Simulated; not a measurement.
fcc Pb, treated with PBE (plane waves, PAW).

A relaxed, unreconstructed slab of the (311) face has 11 atoms, two equal faces of 21.079 Å² each and an energy of -130969.6801 eV. A bulk cell of 11 atoms with the same orientation and in-plane k mesh has -130970.5704 eV. Energies are extrapolated to zero smearing.

Settings: plane-wave cutoff 500 eV, 16×16×1 k mesh (along the axes of the cell as run), Fermi–Dirac smearing 0.1 eV, scalar-relativistic PAW data made under PBE.

Worked out: γ = (E_slab − N E_bulk per atom)/2A = [-130969.6801 − 11 × (-130970.5704/11)]/(2 × 21.079) = 0.0211 eV/Å². With 16.022 J/m² per eV/Å² this is 0.34 J/m², or 0.45 eV per surface cell and face.
